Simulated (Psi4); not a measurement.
# A workflow on OH (SMILES [OH]), part 2 of 4

Psi4 1.11. The steps go on from the part before.

## 3. The singlet cation: a single-point energy at PBE/def2-SVPD (density fitting) (run 2)

File ho.inp:

```
memory 1600 mb

molecule system {
  1 1
  O      0.416586    -0.133376     0.214914
  H     -0.427093     0.136740    -0.220335
  symmetry c1
}

set reference rks

energy("pbe/def2-SVPD")
```

Run with:

```console
$ psi4 -i ho.inp -o ho.out -n 1
```

ho.out:

```text
Psi4 1.11 release

   => Loading Basis Set <=

    Name: DEF2-SVPD
    Role: ORBITAL
    Keyword: BASIS

         ---------------------------------------------------------
                                   SCF
                              RKS Reference
                        1 Threads,   1525 MiB Core
         ---------------------------------------------------------

  ==> Geometry <==

    Molecular point group: c1
    Full point group: C_inf_v

    Geometry (in Angstrom), charge = 1, multiplicity = 1:

       Center              X                  Y                   Z               Mass
    ------------   -----------------  -----------------  -----------------  -----------------
         O            0.000000000000     0.000000000000     0.058504596294    15.994914619570
         H           -0.000000000000    -0.000000000000    -0.928510398779     1.007825032230

  Running in c1 symmetry.

  Rotational constants: A = ************  B =     18.25160  C =     18.25160 [cm^-1]
  Rotational constants: A = ************  B = 547169.06459  C = 547169.06459 [MHz]
  Nuclear repulsion =    4.289111823522973

  Charge       = 1
  Multiplicity = 1
  Electrons    = 8
  Nalpha       = 4
  Nbeta        = 4

  ==> Algorithm <==

  SCF Algorithm Type is DF.
  DIIS enabled.
  MOM disabled.
  Fractional occupation disabled.
  Guess Type is SAD.
  Energy threshold   = 1.00e-06
  Density threshold  = 1.00e-06
  Integral threshold = 1.00e-12

  ==> Primary Basis <==

  Basis Set: DEF2-SVPD
    Blend: DEF2-SVPD
    Number of shells: 13
    Number of basis functions: 31
    Number of Cartesian functions: 33
    Spherical Harmonics?: true
    Max angular momentum: 2

  ==> DFT Potential <==

   => LibXC <=

    Version 7.1.2

   => Composite Functional: PBE <=

    PBE GGA Exchange-Correlation Functional

    Deriv               =              1
    GGA                 =           TRUE
    Meta                =          FALSE

    Exchange Hybrid     =          FALSE
    MP2 Hybrid          =          FALSE

   => Exchange Functionals <=

    1.0000     XC_GGA_X_PBE

   => Correlation Functionals <=

    1.0000     XC_GGA_C_PBE

   => LibXC Density Thresholds  <==

    XC_GGA_C_PBE:  1.00E-12
    XC_GGA_X_PBE:  1.00E-15

   => Molecular Quadrature <=

    Radial Scheme          =       TREUTLER
    Pruning Scheme         =           NONE
    Nuclear Scheme         =       TREUTLER

    Blocking Scheme        =         OCTREE
    BS radius alpha        =              1
    Pruning alpha          =              1
    Radial Points          =             75
    Spherical Points       =            302
    Total Points           =          44593
    Total Blocks           =            399
    Max Points             =            256
    Max Functions          =             31
    Weights Tolerance      =       1.00E-15

   => Loading Basis Set <=

    Name: (DEF2-SVPD AUX)
    Role: JKFIT
    Keyword: DF_BASIS_SCF

  ==> Integral Setup <==

  DFHelper Memory: AOs need 0.001 GiB; user supplied 1.078 GiB.
  SCF_SUBTYPE=INCORE selected. In-core MEM_DF algorithm will be used.
  Using in-core AOs.

  ==> MemDFJK: Density-Fitted J/K Matrices <==

    J tasked:                   Yes
    K tasked:                    No
    wK tasked:                   No
    Memory [MiB]:              1103
    Algorithm:                 Core
    Schwarz Cutoff:           1E-12
    Mask sparsity (%):       0.0000
    Fitting Condition:        1E-10

   => Auxiliary Basis Set <=

  Basis Set: (DEF2-SVPD AUX)
    Blend: DEF2-UNIVERSAL-JKFIT
    Number of shells: 31
    Number of basis functions: 95
    Number of Cartesian functions: 113
    Spherical Harmonics?: true
    Max angular momentum: 4

  Cached 100.0% of DFT collocation blocks in 0.040 [GiB].

  Minimum eigenvalue in the overlap matrix is 6.6778509001E-03.
  Reciprocal condition number of the overlap matrix is 1.7736330922E-03.
    Using symmetric orthogonalization.

  ==> Pre-Iterations <==

  SCF Guess: Superposition of Atomic Densities via on-the-fly atomic UHF (no occupation information).

   -------------------------
    Irrep   Nso     Nmo
   -------------------------
     A         31      31
   -------------------------
    Total      31      31
   -------------------------

  ==> Iterations <==

                           Total Energy        Delta E     RMS |[F,P]|

   @DF-RKS iter SAD:   -75.27965044196571   -7.52797e+01   0.00000e+00
   @DF-RKS iter   1:   -74.98517063025793    2.94480e-01   3.89228e-03 DIIS/ADIIS
   @DF-RKS iter   2:   -74.98340411259109    1.76652e-03   5.09547e-03 DIIS/ADIIS
   @DF-RKS iter   3:   -74.99098210439863   -7.57799e-03   2.17239e-03 DIIS/ADIIS
   @DF-RKS iter   4:   -74.98942563924138    1.55647e-03   3.06179e-03 DIIS/ADIIS
   @DF-RKS iter   5:   -74.99091716999899   -1.49153e-03   2.24069e-03 DIIS/ADIIS
   @DF-RKS iter   6:   -74.99115474035257   -2.37570e-04   2.06266e-03 DIIS/ADIIS
   @DF-RKS iter   7:   -74.99009946533680    1.05528e-03   2.76383e-03 DIIS/ADIIS
   @DF-RKS iter   8:   -74.98999589763275    1.03568e-04   2.82302e-03 DIIS/ADIIS
   @DF-RKS iter   9:   -74.99104104174373   -1.04514e-03   2.14863e-03 DIIS/ADIIS
[... 81 lines of further cycles ...]
   @DF-RKS iter  91:   -74.98494090466825    2.75644e-03   4.91766e-03 DIIS/ADIIS
   @DF-RKS iter  92:   -74.98792557519076   -2.98467e-03   3.82074e-03 DIIS/ADIIS
   @DF-RKS iter  93:   -74.98584776782791    2.07781e-03   4.61200e-03 DIIS/ADIIS
   @DF-RKS iter  94:   -74.98898054165240   -3.13277e-03   3.34863e-03 DIIS/ADIIS
   @DF-RKS iter  95:   -74.98716454538480    1.81600e-03   4.12816e-03 DIIS/ADIIS
   @DF-RKS iter  96:   -74.99101831370515   -3.85377e-03   2.16351e-03 DIIS/ADIIS
   @DF-RKS iter  97:   -74.98824249865602    2.77582e-03   3.68458e-03 DIIS/ADIIS
   @DF-RKS iter  98:   -74.98828474813007   -4.22495e-05   3.66643e-03 DIIS/ADIIS
   @DF-RKS iter  99:   -74.98817875936133    1.05989e-04   3.71252e-03 DIIS/ADIIS
   @DF-RKS iter 100:   -74.98800551061561    1.73249e-04   3.78676e-03 DIIS/ADIIS

PsiException: Could not converge SCF iterations in 100 iterations.

  Failed to converge.

psi4.driver.p4util.exceptions.SCFConvergenceError: Could not converge SCF iterations in 100 iterations.

Printing out the relevant lines from the Psithon --> Python processed input file:
      H     -0.427093     0.136740    -0.220335
      symmetry c1
    ""","system")
    core.IO.set_default_namespace("system")
    core.set_global_option("REFERENCE", "rks")
--> energy("pbe/def2-SVPD")

!-------------------------------------------------------!
!                                                       !
!  Could not converge SCF iterations in 100 iterations. !
!                                                       !
!-------------------------------------------------------!

    Psi4 run time: 0:00:05.11
```

It took 6 s on 1 thread of Intel Xeon 6975P-C (Granite Rapids), shared host; peak memory 0.23 GiB.

The iterations ended before the threshold was met.

## 4. The singlet cation: the energy at PBE/def2-SVPD (density fitting) (run 3)

ho.inp, as its differences from that of step 3:

```diff
@@ -10,2 +10,6 @@
 set reference rks
+set level_shift 0.3
+set level_shift_cutoff 1e-09
+set d_convergence 1e-06
+set maxiter 150
```

Run with:

```console
$ psi4 -i ho.inp -o ho.out -n 1
```

ho.out, cut to the lines that bear on the results:

```text
[...]
  Running in c1 symmetry.
[...]
  Nuclear repulsion =    4.289111823522973
[...]
  Multiplicity = 1
[...]
  Nalpha       = 4
  Nbeta        = 4
[...]
    Number of basis functions: 31
[...]
   @DF-RKS iter   1:   -74.98517063025793    2.94480e-01   3.89228e-03 ADIIS/DIIS/SHIFT
[...]
   @DF-RKS iter   7:   -74.99248034997814   -1.67107e-09   3.46738e-07 DIIS/SHIFT
[...]
    Orbital Energies [Eh]
    ---------------------
    Doubly Occupied:
       1A    -19.453416     2A     -1.418490     3A     -0.913091
       4A     -0.790059
[...]
  @DF-RKS Final Energy:   -74.99248034997814
   => Energetics <=
    Nuclear Repulsion Energy =              4.2891118235229726
    One-Electron Energy =                -107.4228650369679912
    Two-Electron Energy =                  36.5068460812319699
    DFT Exchange-Correlation Energy =      -8.3655732177650872
    Empirical Dispersion Energy =           0.0000000000000000
    VV10 Nonlocal Energy =                  0.0000000000000000
    Total Energy =                        -74.9924803499781376
[...]
```

It took 1.9 s on 1 thread of Intel Xeon 6975P-C (Granite Rapids), shared host; peak memory 0.23 GiB.

## 5. The singlet cation: a structure relaxation at PBE/def2-SVPD (density fitting) (run 4)

File input.inp:

```
memory 1600 mb

molecule {
  1 1
  O      0.416586    -0.133376     0.214914
  H     -0.427093     0.136740    -0.220335
  symmetry c1
}

set {
  basis        def2-SVPD
  geom_maxiter 50
}

result = optimize("pbe")
```

Run with:

```console
$ psi4 -n 1 input.inp input.out
```

input.out:

```text
Psi4 1.11 release

gradient() will perform analytic gradient computation.

   => Loading Basis Set <=

    Name: DEF2-SVPD
    Role: ORBITAL
    Keyword: BASIS

         ---------------------------------------------------------
                                   SCF
                              RKS Reference
                        1 Threads,   1525 MiB Core
         ---------------------------------------------------------

  ==> Geometry <==

    Molecular point group: c1
    Full point group: C_inf_v

    Geometry (in Angstrom), charge = 1, multiplicity = 1:

       Center              X                  Y                   Z               Mass
    ------------   -----------------  -----------------  -----------------  -----------------
         O            0.000000000000     0.000000000000     0.058504596294    15.994914619570
         H           -0.000000000000    -0.000000000000    -0.928510398779     1.007825032230

  Running in c1 symmetry.

  Rotational constants: A = ************  B =     18.25160  C =     18.25160 [cm^-1]
  Rotational constants: A = ************  B = 547169.06459  C = 547169.06459 [MHz]
  Nuclear repulsion =    4.289111823522973

  Charge       = 1
  Multiplicity = 1
  Electrons    = 8
  Nalpha       = 4
  Nbeta        = 4

  ==> Algorithm <==

  SCF Algorithm Type is DF.
  DIIS enabled.
  MOM disabled.
  Fractional occupation disabled.
  Guess Type is SAD.
  Energy threshold   = 1.00e-08
  Density threshold  = 1.00e-08
  Integral threshold = 1.00e-12

  ==> Primary Basis <==

  Basis Set: DEF2-SVPD
    Blend: DEF2-SVPD
    Number of shells: 13
    Number of basis functions: 31
    Number of Cartesian functions: 33
    Spherical Harmonics?: true
    Max angular momentum: 2

  ==> DFT Potential <==

   => LibXC <=

    Version 7.1.2

   => Composite Functional: PBE <=

    PBE GGA Exchange-Correlation Functional

    Deriv               =              1
    GGA                 =           TRUE
    Meta                =          FALSE

    Exchange Hybrid     =          FALSE
    MP2 Hybrid          =          FALSE

   => Exchange Functionals <=

    1.0000     XC_GGA_X_PBE

   => Correlation Functionals <=

    1.0000     XC_GGA_C_PBE

   => LibXC Density Thresholds  <==

    XC_GGA_C_PBE:  1.00E-12
    XC_GGA_X_PBE:  1.00E-15

   => Molecular Quadrature <=

    Radial Scheme          =       TREUTLER
    Pruning Scheme         =           NONE
    Nuclear Scheme         =       TREUTLER

    Blocking Scheme        =         OCTREE
    BS radius alpha        =              1
    Pruning alpha          =              1
    Radial Points          =             75
    Spherical Points       =            302
    Total Points           =          44593
    Total Blocks           =            399
    Max Points             =            256
    Max Functions          =             31
    Weights Tolerance      =       1.00E-15

   => Loading Basis Set <=

    Name: (DEF2-SVPD AUX)
    Role: JKFIT
    Keyword: DF_BASIS_SCF

  ==> Integral Setup <==

  DFHelper Memory: AOs need 0.001 GiB; user supplied 1.078 GiB.
  SCF_SUBTYPE=INCORE selected. In-core MEM_DF algorithm will be used.
  Using in-core AOs.

  ==> MemDFJK: Density-Fitted J/K Matrices <==

    J tasked:                   Yes
    K tasked:                    No
    wK tasked:                   No
    Memory [MiB]:              1103
    Algorithm:                 Core
    Schwarz Cutoff:           1E-12
    Mask sparsity (%):       0.0000
    Fitting Condition:        1E-10

   => Auxiliary Basis Set <=

  Basis Set: (DEF2-SVPD AUX)
    Blend: DEF2-UNIVERSAL-JKFIT
    Number of shells: 31
    Number of basis functions: 95
    Number of Cartesian functions: 113
    Spherical Harmonics?: true
    Max angular momentum: 4

  Cached 100.0% of DFT collocation blocks in 0.040 [GiB].

  Minimum eigenvalue in the overlap matrix is 6.6778509001E-03.
  Reciprocal condition number of the overlap matrix is 1.7736330922E-03.
    Using symmetric orthogonalization.

  ==> Pre-Iterations <==

  SCF Guess: Superposition of Atomic Densities via on-the-fly atomic UHF (no occupation information).

   -------------------------
    Irrep   Nso     Nmo
   -------------------------
     A         31      31
   -------------------------
    Total      31      31
   -------------------------

  ==> Iterations <==

                           Total Energy        Delta E     RMS |[F,P]|

   @DF-RKS iter SAD:   -75.27965044196571   -7.52797e+01   0.00000e+00
   @DF-RKS iter   1:   -74.98517063025793    2.94480e-01   3.89228e-03 DIIS/ADIIS
   @DF-RKS iter   2:   -74.98340411259109    1.76652e-03   5.09547e-03 DIIS/ADIIS
   @DF-RKS iter   3:   -74.99098210439863   -7.57799e-03   2.17239e-03 DIIS/ADIIS
   @DF-RKS iter   4:   -74.98942563924138    1.55647e-03   3.06179e-03 DIIS/ADIIS
   @DF-RKS iter   5:   -74.99091716999899   -1.49153e-03   2.24069e-03 DIIS/ADIIS
   @DF-RKS iter   6:   -74.99115474035257   -2.37570e-04   2.06266e-03 DIIS/ADIIS
   @DF-RKS iter   7:   -74.99009946533680    1.05528e-03   2.76383e-03 DIIS/ADIIS
   @DF-RKS iter   8:   -74.98999589763275    1.03568e-04   2.82302e-03 DIIS/ADIIS
   @DF-RKS iter   9:   -74.99104104174373   -1.04514e-03   2.14863e-03 DIIS/ADIIS
[... 81 lines of further cycles ...]
   @DF-RKS iter  91:   -74.98494090466825    2.75644e-03   4.91766e-03 DIIS/ADIIS
   @DF-RKS iter  92:   -74.98792557519076   -2.98467e-03   3.82074e-03 DIIS/ADIIS
   @DF-RKS iter  93:   -74.98584776782791    2.07781e-03   4.61200e-03 DIIS/ADIIS
   @DF-RKS iter  94:   -74.98898054165240   -3.13277e-03   3.34863e-03 DIIS/ADIIS
   @DF-RKS iter  95:   -74.98716454538480    1.81600e-03   4.12816e-03 DIIS/ADIIS
   @DF-RKS iter  96:   -74.99101831370515   -3.85377e-03   2.16351e-03 DIIS/ADIIS
   @DF-RKS iter  97:   -74.98824249865602    2.77582e-03   3.68458e-03 DIIS/ADIIS
   @DF-RKS iter  98:   -74.98828474813007   -4.22495e-05   3.66643e-03 DIIS/ADIIS
   @DF-RKS iter  99:   -74.98817875936133    1.05989e-04   3.71252e-03 DIIS/ADIIS
   @DF-RKS iter 100:   -74.98800551061561    1.73249e-04   3.78676e-03 DIIS/ADIIS

PsiException: Could not converge SCF iterations in 100 iterations.

  Failed to converge.

psi4.driver.p4util.exceptions.SCFConvergenceError: Could not converge SCF iterations in 100 iterations.

Printing out the relevant lines from the Psithon --> Python processed input file:
      symmetry c1
    """)
    core.IO.set_default_namespace("")
    core.set_global_option("BASIS", "def2-SVPD")
    core.set_global_option("GEOM_MAXITER", 50)
--> result = optimize("pbe")

!-------------------------------------------------------!
!                                                       !
!  Could not converge SCF iterations in 100 iterations. !
!                                                       !
!-------------------------------------------------------!

    Psi4 run time: 0:00:06.00
```

Run time: 7.2 s. Hardware: 1 thread of Intel Xeon 6975P-C (Granite Rapids), shared host; peak memory 0.24 GiB.

The run stopped without converging.

[end of part 2 of 4]
